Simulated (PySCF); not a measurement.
Donors bound to Ga(CH3)3. Gas-phase values, no solvent. One relaxed conformer stands for each flexible species; it need not be the lowest. Strings in code marks are SMILES.

All values below come from B3LYP-D3(BJ)/def2-TZVP // PBE0-D3(BJ)/def2-SVP (PySCF). All candidates: neutral, multiplicity 1. B3LYP has the VWN-RPA correlation part, as in Gaussian. Excitations are Tamm–Dancoff values on a coarser integration grid. The basis has no diffuse functions, so Rydberg states are missing or too high.

* **S1 excitation (TDA)**: 3.65 eV
* **HOMO**: -6.31 eV
* **T1 excitation (TDA)**: 3.51 eV

Which member has these values?
(A) [Ga(CH3)3(H2S)]
(B) `CO`
(C) `CN(C)C`
(D) [Ga(CH3)3(pyridine)]

D, [Ga(CH3)3(pyridine)]. The others give `CN(C)C`: 5.74 eV, -5.89 eV, 5.55 eV; `CO`: 6.94 eV, -7.65 eV, 6.55 eV; [Ga(CH3)3(H2S)]: 5.46 eV, -6.84 eV, 5.42 eV
